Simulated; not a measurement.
The first iterations of a band of AlClH$_{2}$ (4 atoms, charge 0, multiplicity 1).

The calculation used RKS PBE0-D4/def2-SVP.

- movable images: 7
- climbing image: yes
- spring: 5.0 eV/Å²
- optimiser: quadratic models (default)
- start path: through a guess of the saddle point
- force threshold: 0.05 eV/Å
- iteration limit: 60
- end points: relaxed

Image 0:

```xyz
4
Properties=species:S:1:pos:R:3
Al 0.460 0.000 0.121
Cl 0.819 0.000 2.196
H 1.715 0.000 -0.837
H -1.046 0.000 -0.356
```

Image 8:

```xyz
4
Properties=species:S:1:pos:R:3
Al -0.422 0.000 -1.024
Cl 1.369 0.000 1.259
H 2.500 0.000 0.640
H -1.500 0.000 0.249
```

| iteration | highest image above the first end (eV) | largest band force component (eV/Å) |
| --- | --- | --- |
| 1 | 4.913 | 10.495 |
| 2 | 3.575 | 4.221 |
| 3 | 3.137 | 1.701 |

Q: Does the band converge within its limit, and where does its top end?

A: The forces met the threshold. It ended after 10 iterations with the highest image 3.066 eV above the first end. Neighbouring images differ by up to 1.3 eV, so the band resolves the path poorly. A vibrational analysis at the climbing image gives one clearly imaginary mode, 817i cm⁻¹: a first-order saddle point. The orbitals stay closed-shell, which can raise the energy where a bond breaks towards radicals; this wasn't checked here.

Run time: 54 s on 1 thread of Arm Neoverse V2, with other jobs on the host, peak memory 0.094 GiB.
